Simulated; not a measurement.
Each of the bonds N1–H2, N1–H3, N1–H4 of NH3 (SMILES N) is stretched (multiplicity 1, the rest rigid).
Geometry at rest (charge 0, multiplicity 1):
```csv
atom,x (Å),y (Å),z (Å)
N,0.0004,-0.0009,0.1116
H,-0.5856,-0.7374,-0.2646
H,-0.3489,0.8782,-0.2523
H,0.9319,-0.1345,-0.2646
```

Frozen-core correlation.

Codes used: the program with Gaussian orbitals. Values without a source in brackets are computed.

FIC-MRCISD+Q on CASSCF(6,6)/cc-pVTZ, total energies (hartree):

```tsv
R (Å)	CASSCF	MRCISD	weight c² of the reference
1.014	-56.290623	-56.464579	0.95457
1.774	-55.983435	-56.126435	0.95205
3.243	-55.897251	-56.011481	0.96375
```

**Question.** Add the Davidson correction (E_MRCISD − E_CASSCF)(1 − c²)/c² and give the energies above the first point at the three levels.

**Answer.** 
Corrections (hartree): -0.008280, -0.007202, -0.004296. Above the first point (kcal/mol):
- R = 1.774 Å: CASSCF 192.8, MRCISD 212.2, with the correction 212.9
- R = 3.243 Å: CASSCF 246.8, MRCISD 284.3, with the correction 286.8
